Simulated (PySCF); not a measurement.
A series of substituents X on one scaffold: ethynyl-X. All species are isolated molecules in the gas phase. One relaxed conformer stands for each flexible species; it need not be the lowest. Strings in code marks are SMILES.

These are ωB97X-D3(BJ)/def2-TZVP // B3LYP-D3(BJ)/def2-TZVP in PySCF values and carry that method's errors. Excitations are Tamm–Dancoff values on a coarser integration grid. The basis has no diffuse functions, so Rydberg states are missing or too high.

```tsv
species	S1–T1 gap (TDA) (eV)	T1 excitation (TDA) (eV)
X = H (`C#C`)	–	–
X = methoxy (`O(C)C#C`)	0.54	5.92
X = amino (`C#CN`)	0.35	5.46
X = formyl (`C#CC=O`)	0.60	3.39
X = acetyl (`C#CC(C)=O`)	0.56	3.63
X = mercapto (`C#CS`)	0.36	4.69
X = ethynyl (`C#CC#C`)	–	–
X = boryl (`BC#C`)	0.31	3.77
X = hydroxymethyl	0.82	5.57
X = methylsulfinyl (`C#C[S@@](C)=O`)	0.51	4.62
X = selanyl (`C(#C)[SeH]`)	0.38	4.48
X = cyanomethyl	1.04	5.67
```
